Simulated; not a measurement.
Input file for the program: R-wB97X-V/def2-TZVPPD on C2H6O (SMILES COC) with ghost functions. Files ending in .json are basis or fitting sets from the Basis Set Exchange.

Input:
```yaml
crystal:
  periodic: [false, false, false]
  atoms:
    - {symbol: C, position_ang: [0.09015317, -1.38558648, 3.32825538]}
    - {symbol: O, position_ang: [-0.10383292, -0.13459792, 2.69526351]}
    - {symbol: C, position_ang: [-0.05130747, 0.95794617, 3.59351146]}
    - {symbol: H, position_ang: [-0.68657710, -1.57061725, 4.07897950]}
    - {symbol: H, position_ang: [1.07163745, -1.43337276, 3.81377797]}
    - {symbol: H, position_ang: [0.03358843, -2.15299340, 2.55817372]}
    - {symbol: H, position_ang: [-0.83392717, 0.87721778, 4.35648410]}
    - {symbol: H, position_ang: [-0.20964989, 1.86522187, 3.01307083]}
    - {symbol: H, position_ang: [0.92422384, 1.01301323, 4.09013645]}
basis:
  gaussian:
    orbitals: def2-TZVPPD.json
    ghost_atoms:
      - {symbol: C, position_ang: [-0.29343518, 0.18842757, -0.30607764]}
      - {symbol: N, position_ang: [-0.36187379, 0.30994277, -1.44479654]}
      - {symbol: H, position_ang: [-0.22674346, 0.07381931, 0.76549733]}
hamiltonian:
  xc: {name: wB97X-V}
scf: {lower_state_search: off}
```

The log:

```
WARN dft: RAYON_NUM_THREADS=1 ignored (pool sized by the plan → 1); use --threads N
Functional definition: wB97X-V
these checks for a lower state are left out or cut short: stability, starts, cluster_reference, orbital_swaps, neighbouring_geometries, increment
integrals: 0.29 GiB planned
1271 factors; their error is unknown
integrals: 0.33 GiB planned
410 factors; integrals over basis functions are off by at most 4.8e-5 eV
mean field: 1.81 GiB planned
mean field evaluation 1: about -4216.2171 eV, gradient 3.6e1 eV
mean field evaluation 2: about -4217.0404 eV, gradient 3.3e1 eV
mean field evaluation 4: about -4218.8191 eV, gradient 1.4e0 eV
mean field evaluation 8: about -4218.8086 eV, gradient 6.1e-1 eV
mean field evaluation 16: about -4218.8090 eV, gradient 7.1e-6 eV
mean field -4218.80898436 eV, -155.0383705640 hartree, gradient 1.2e-6 eV, S^2 0.000000; 0 other end points of the search recorded, 0 dependent functions left out
reference -4218.80898236 eV, -155.0383704902 hartree; 13, 13 occupied and 294, 294 virtual orbitals, 1271 factors
Total energy: -4218.80898236 eV, -155.0383704902 hartree
Checks for a lower state left out: stability, starts, cluster_reference, orbital_swaps, neighbouring_geometries, increment
```

The calculation finished and met its thresholds.

Cost: roughly 9 core-seconds.
